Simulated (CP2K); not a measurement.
# B3LYP/6-31G(d) (spherical functions) run of CH6BN (SMILES CBN)

What is the vertical singlet–triplet gap of CH6BN at B3LYP/6-31G* (spherical functions)? 

The results are computed with CP2K 2026.2.

3 further runs of the same task are left out: 3 set aside as unsound or not needed.

### Step 1. The molecule

The species is CH6BN (9 atoms), meant as a singlet with charge 0. As SMILES, `CBN`. The shape is that of a PBE0-D4/def2-TZVP optimisation.

Bond lengths: C1–B2 1.568 Å, B2–N3 1.392 Å, C1–H4 1.096 Å, C1–H5 1.095 Å, C1–H6 1.094 Å, B2–H7 1.202 Å, N3–H8 1.005 Å, N3–H9 1.007 Å. Some angles: C1–B2–N3 122.0°, C1–B2–H7 121.0°, N3–B2–H7 117.0°, B2–C1–H4 110.3°, B2–C1–H5 110.4°, B2–C1–H6 114.3°, B2–N3–H8 123.2°, B2–N3–H9 123.1°, H4–C1–H5 105.5°, H4–C1–H6 108.0°.

### Step 2. The energy at B3LYP/6-31G(d) (spherical functions)

Contents of gas.inp:

```
&GLOBAL
 PROJECT_NAME gas
 RUN_TYPE ENERGY
 PRINT_LEVEL MEDIUM
&END GLOBAL

&FORCE_EVAL
 METHOD QUICKSTEP
 &DFT
  BASIS_SET_FILE_NAME ./6_31gs.basis
  POTENTIAL_FILE_NAME POTENTIAL
  &QS
   METHOD GAPW
   EPS_DEFAULT 1.0E-10
  &END QS
  &MGRID
   CUTOFF 280
   REL_CUTOFF 50
   NGRIDS 4
  &END MGRID
  &POISSON
   PERIODIC NONE
   POISSON_SOLVER MULTIPOLE
  &END POISSON
  &SCF
   SCF_GUESS ATOMIC
   EPS_SCF 1.0E-07
   MAX_SCF 100
   ADDED_MOS 5
   &DIAGONALIZATION
    ALGORITHM STANDARD
   &END DIAGONALIZATION
   &MIXING
    METHOD DIRECT_P_MIXING
    ALPHA 0.4
   &END MIXING
  &END SCF
  &XC
   &XC_FUNCTIONAL
    &HYB_GGA_XC_B3LYP
    &END HYB_GGA_XC_B3LYP
   &END XC_FUNCTIONAL
   &HF
    FRACTION 0.2
    &SCREENING
     EPS_SCHWARZ 1.0E-10
    &END SCREENING
    &MEMORY
     MAX_MEMORY 1050
    &END MEMORY
   &END HF
  &END XC
  &PRINT
   &MOMENTS
    PERIODIC F
    REFERENCE COM
    MAX_MOMENT 1
   &END MOMENTS
   &MO ON
    ENERGIES T
    OCCUPATION_NUMBERS T
    NDIGITS 6
    &EACH
     QS_SCF 0
    &END EACH
    ADD_LAST NUMERIC
   &END MO
   &LOWDIN ON
   &END LOWDIN
   &HIRSHFELD OFF
   &END HIRSHFELD
   &MO_MOLDEN ON
    NDIGITS 8
   &END MO_MOLDEN
  &END PRINT
 &END DFT
 &SUBSYS
  &CELL
   ABC 9.6 10.2 10.2
   PERIODIC NONE
  &END CELL
  &COORD
   C     -0.665300     0.757700    -0.590300
   B      0.459400    -0.282900    -0.256200
   N      0.592800    -0.842800     1.010700
   H     -1.291900     0.390800    -1.410600
   H     -0.224600     1.692200    -0.954300
   H     -1.319900     0.998900     0.252300
   H      1.248800    -0.632800    -1.092800
   H      1.306200    -1.511000     1.244900
   H     -0.016800    -0.616400     1.779200
  &END COORD
  &TOPOLOGY
   &CENTER_COORDINATES
   &END CENTER_COORDINATES
  &END TOPOLOGY
  &KIND C
   BASIS_SET 6-31Gs
   POTENTIAL ALL
   LEBEDEV_GRID 194
   RADIAL_GRID 100
  &END KIND
  &KIND B
   BASIS_SET 6-31Gs
   POTENTIAL ALL
   LEBEDEV_GRID 194
   RADIAL_GRID 100
  &END KIND
  &KIND N
   BASIS_SET 6-31Gs
   POTENTIAL ALL
   LEBEDEV_GRID 194
   RADIAL_GRID 100
  &END KIND
  &KIND H
   BASIS_SET 6-31Gs
   POTENTIAL ALL
   LEBEDEV_GRID 194
   RADIAL_GRID 100
  &END KIND
 &END SUBSYS
&END FORCE_EVAL
```

Launch:

```
$ OMP_NUM_THREADS=1 cp2k.psmp -i gas.inp -o gas.out
```

Log, shortened:

```text
CP2K| version string:                                       CP2K version 2026.2
[...]
 GLOBAL| Method name                                                        CP2K
[...]
 GLOBAL| Run type                                                         ENERGY
[...]
 DFT| Spin restricted Kohn-Sham (RKS) calculation                            RKS
 DFT| Multiplicity                                                             1
[...]
 DFT| Charge                                                                   0
[...]
 FUNCTIONAL| HYB_GGA_XC_B3LYP:
[...]
 QS| Method:                                                                GAPW
[...]
 QS| Density cutoff [a.u.]:                                                140.0
[...]
 QS| Relative density cutoff [a.u.]:                                        25.0
[...]
                             - Atoms:                                          9
[...]
                             - Spherical basis functions:                     54
[...]
 Number of electrons:                                                         24
[...]
     1 P_Mix/Diag. 0.40E+00    2.5     0.81659149      -121.7290191241 -1.22E+02
[...]
    14 DIIS/Diag.  0.23E-06    1.0     0.00000010      -121.3660768042 -5.68E-14
  *** SCF run converged in    14 steps ***
[...]
  Overlap energy of the core charge distribution:               0.00001429711159
  Self energy of the core charge distribution:               -101.62750492425909
  Core Hamiltonian energy:                                    -17.87256407771125
  Hartree energy:                                              39.08545131167536
  Exchange-correlation energy:                                 -6.43754410301338
  Hartree-Fock Exchange energy:                                -3.57466504742551
[...]
                     Mulliken Population Analysis
 #  Atom  Element  Kind  Atomic population                           Net charge
       1     C        1          6.577447                             -0.577447
       2     B        2          4.729176                              0.270824
       3     N        3          7.691834                             -0.691834
       4     H        4          0.851457                              0.148543
       5     H        4          0.851042                              0.148958
       6     H        4          0.877502                              0.122498
       7     H        4          1.058974                             -0.058974
       8     H        4          0.678076                              0.321924
       9     H        4          0.684491                              0.315509
 # Total charge                             24.000000                  0.000000
[...]
  Dipole moment [Debye]
    X= -0.5350746E-01 Y= -0.5345247E+00 Z=  0.1629511E+01  Total=      1.7157759
 ENERGY| Total FORCE_EVAL ( QS ) energy [hartree]           -121.366076804215083
[...]
```

Wall time 17 s (1 thread of Arm Neoverse V2, shared host); peak memory 0.58 GiB.

### Step 3. The triplet, same level

Contents of molecule.inp:

```
&global
    project molecule
    run_type ENERGY
    print_level MEDIUM
&end

&force_eval
    method Quickstep
    &dft
        basis_set_file_name ./6_31gs.basis
        potential_file_name POTENTIAL
        multiplicity 3
        uks T
        &qs
            method GAPW
            eps_default 1.0E-10
        &end
        &mgrid
            cutoff 280
            rel_cutoff 50
            ngrids 4
        &end
        &poisson
            periodic NONE
            poisson_solver MULTIPOLE
        &end
        &scf
            scf_guess ATOMIC
            eps_scf 1.0E-06
            max_scf 50
            &ot
                minimizer CG
                preconditioner FULL_ALL
            &end
            &outer_scf
                eps_scf 1.0E-06
                max_scf 5
            &end
        &end
        &xc
            &xc_functional
                &hyb_gga_xc_b3lyp
                &end
            &end
            &hf
                fraction 0.2
                &screening
                    eps_schwarz 1.0E-10
                &end
                &memory
                    max_memory 1050
                &end
            &end
        &end
        &print
            &moments
                periodic F
                reference COM
                max_moment 1
            &end
            &mo_cubes
                nlumo 1
                nhomo -1
                write_cube F
            &end
            &lowdin ON
            &end
            &hirshfeld OFF
            &end
        &end
    &end
    &subsys
        &cell
            abc 9.6 10.2 10.2
            periodic NONE
        &end
        &coord
            C     -0.665300     0.757700    -0.590300
            B      0.459400    -0.282900    -0.256200
            N      0.592800    -0.842800     1.010700
            H     -1.291900     0.390800    -1.410600
            H     -0.224600     1.692200    -0.954300
            H     -1.319900     0.998900     0.252300
            H      1.248800    -0.632800    -1.092800
            H      1.306200    -1.511000     1.244900
            H     -0.016800    -0.616400     1.779200
        &end
        &topology
            &center_coordinates
            &end
        &end
        &kind C
            basis_set 6-31Gs
            potential ALL
            lebedev_grid 194
            radial_grid 100
        &end
        &kind B
            basis_set 6-31Gs
            potential ALL
            lebedev_grid 194
            radial_grid 100
        &end
        &kind N
            basis_set 6-31Gs
            potential ALL
            lebedev_grid 194
            radial_grid 100
        &end
        &kind H
            basis_set 6-31Gs
            potential ALL
            lebedev_grid 194
            radial_grid 100
        &end
    &end
&end
```

Launch:

```
$ OMP_NUM_THREADS=1 cp2k.psmp -i molecule.inp -o molecule.out
```

Log, shortened:

```text
CP2K| version string:                                       CP2K version 2026.2
[...]
 GLOBAL| Method name                                                        CP2K
[...]
 GLOBAL| Run type                                                         ENERGY
[...]
 DFT| Spin unrestricted (spin-polarized) Kohn-Sham calculation               UKS
 DFT| Multiplicity                                                             3
[...]
 DFT| Charge                                                                   0
[...]
 FUNCTIONAL| HYB_GGA_XC_B3LYP:
[...]
 QS| Method:                                                                GAPW
[...]
 QS| Density cutoff [a.u.]:                                                140.0
[...]
 QS| Relative density cutoff [a.u.]:                                        25.0
[...]
                             - Atoms:                                          9
[...]
                             - Spherical basis functions:                     54
[...]
 Number of electrons:                                                         13
[...]
     1 OT CG       0.15E+00    3.2     0.20062076      -112.3843722033 -1.12E+02
[...]
    15 OT CG       0.65E+00    1.9     0.00000089      -121.1169403257 -9.37E-10
  *** SCF run converged in    15 steps ***
[...]
  Overlap energy of the core charge distribution:               0.00001429711159
  Self energy of the core charge distribution:               -101.62750492425909
  Core Hamiltonian energy:                                    -17.69343616667716
  Hartree energy:                                              39.10219654458712
  Exchange-correlation energy:                                 -6.41879641619448
  Hartree-Fock Exchange energy:                                -3.56826973132843
[...]
  Dipole moment [Debye]
    X=  0.1886812E+00 Y= -0.1548280E+01 Z=  0.3879462E+01  Total=      4.1812674
[...]
 HOMO - LUMO gap [eV] :    1.484213
 ENERGY| Total FORCE_EVAL ( QS ) energy [hartree]           -121.116940325672658
[...]
```

Run time: 3.3 min. Hardware: 1 thread of Arm Neoverse V2, shared host; peak memory 0.71 GiB.

### Step 4. What came out

Level: B3LYP/6-31G* (spherical functions).

| quantity | value |
| --- | --- |
| singlet: total energy | -121.36608 Eh |
| singlet: dipole moment | 1.72 D |
| singlet: HOMO energy | -7.66 eV |
| singlet: LUMO energy | 1.22 eV |
| singlet: HOMO–LUMO gap | 8.88 eV |
| triplet: total energy | -121.11694 Eh |
| triplet: dipole moment | 4.18 D |
| triplet: HOMO energy (highest over α and β) | -1.11 eV |
| triplet: ⟨S²⟩ | 2.005 |
| vertical energy of the triplet above the singlet | 6.779 eV |

**Reading.** At this shape the triplet lies 6.78 eV (654 kJ/mol) above the singlet.
